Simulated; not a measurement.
## How the smallest direct gap on the k points sampled of B20 (FeSi-type) RuSi moves with the method

No measured value is used here.

```json
[
 {"level (code)": "LDA+SOC", "value (eV)": "0.25", "cell (Å³/atom)": "13.03"},
 {"level (code)": "rVV10", "value (eV)": "0.32", "cell (Å³/atom)": "13.51"},
 {"level (code)": "r²SCAN-D4", "value (eV)": "0.40", "cell (Å³/atom)": "12.91"},
 {"level (code)": "LC-ωPBE", "value (eV)": "5.21", "cell (Å³/atom)": "13.03"}
]
```

At these levels the smallest gap is indirect and lower: LDA+SOC 0.14, rVV10 0.23, r²SCAN-D4 0.30, LC-ωPBE 5.16 eV. Computed values are for a static lattice. Levels without +SOC have no spin–orbit coupling; where heavier elements are present it shifts gaps, mostly down, and can invert bands.  Values are at the level's own relaxed cell; LDA+SOC and LC-ωPBE share one fixed published cell (atoms relaxed with PBEsol), not relaxed at either level. Cutoffs and k meshes differ between the levels. The program's density-functional and Hartree–Fock values are scalar-relativistic unless marked +SOC, with PAW data made under PBE.

The program is a quantum-chemistry and plane-wave code.
